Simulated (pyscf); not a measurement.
**Hydrogen abstraction: PH₂• + PH₃ → PH₃ + PH₂•**

Gas phase, doublet surface, charge 0. Bonds broken: H2–P5. Bonds formed: P1–H2. Single points on ωB97X-D3(BJ)/def2-SVP structures (PySCF, gas phase). MP2 and CC: frozen core, UHF for open shells. ΔMP2 is the change of the MP2 total energy from the triple- to the quadruple-zeta basis.

Transition state (Å):

```xyz
7

P     -1.5599    -0.5690     1.1866
H     -0.3518     0.2431     0.3689
H     -1.0293    -1.8174     0.7460
H     -2.4350    -0.4634     0.0656
P      0.6186     0.8741    -0.8343
H     -0.4511     1.7113    -1.2687
H      0.2533    -0.1773    -1.7258
```

One imaginary mode, 1305i cm⁻¹; descent along it reached the two sides named.

```
bond   change  reactant side (Å)  saddle  product side
-----  ------  -----------------  ------  ------------
H2–P5  breaks              1.424   1.670           3.3
P1–H2   forms                3.3   1.670         1.424
```

Electronic energies relative to the separated reactants (kJ/mol):

```json
[
 {"level": "ωB97X-D3(BJ)/def2-TZVP", "barrier": "25.2", "reaction energy": "0.0", "reverse barrier": "25.2"},
 {"level": "PBE/def2-TZVP", "barrier": "0.3", "reaction energy": "0.0", "reverse barrier": "0.3"},
 {"level": "r²SCAN/def2-TZVP", "barrier": "9.5", "reaction energy": "0.0", "reverse barrier": "9.5"},
 {"level": "B3LYP-D3(BJ)/def2-TZVP", "barrier": "13.7", "reaction energy": "0.0", "reverse barrier": "13.7"},
 {"level": "PBE0-D3(BJ)/def2-TZVP", "barrier": "9.9", "reaction energy": "0.0", "reverse barrier": "9.9"},
 {"level": "M06-2X/def2-TZVP", "barrier": "27.3", "reaction energy": "0.0", "reverse barrier": "27.3"},
 {"level": "ωB97M-D3(BJ)/def2-TZVP", "barrier": "29.9", "reaction energy": "0.0", "reverse barrier": "29.9"},
 {"level": "HF/def2-TZVP", "barrier": "88.4", "reaction energy": "0.0", "reverse barrier": "88.4"},
 {"level": "MP2/def2-QZVPP", "barrier": "38.2", "reaction energy": "0.0", "reverse barrier": "38.2"},
 {"level": "CCSD/def2-TZVPP", "barrier": "45.6", "reaction energy": "0.0", "reverse barrier": "45.6"},
 {"level": "CCSD(T)/def2-TZVPP", "barrier": "36.8", "reaction energy": "0.0", "reverse barrier": "36.8"},
 {"level": "CCSD(T)/def2-TZVPP + ΔMP2(QZVPP)", "barrier": "34.4", "reaction energy": "0.0", "reverse barrier": "34.4"}
]
```

With CCSD(T)/def2-TZVPP + ΔMP2(QZVPP) energies and thermal terms (ideal gas, 1 atm, RRHO with modes under 100 cm⁻¹ raised to 100, one conformer, R ln 2 for rigid chiral ones), in kJ/mol:

```tsv
T (K)	ΔH‡	ΔG‡	ΔH	ΔG
298	28.9	65.8	0.0	0.0
600	31.8	102.2	0.0	0.0
900	35.6	136.6	0.0	0.0
1200	39.1	169.7	0.0	0.0
```

This is the saddle that the search found; another between the same sides may lie lower. The angle at the transferred H is 163°. The CCSD(T) − MP2 part came from the unnamed code, without density fitting, on the same reference.
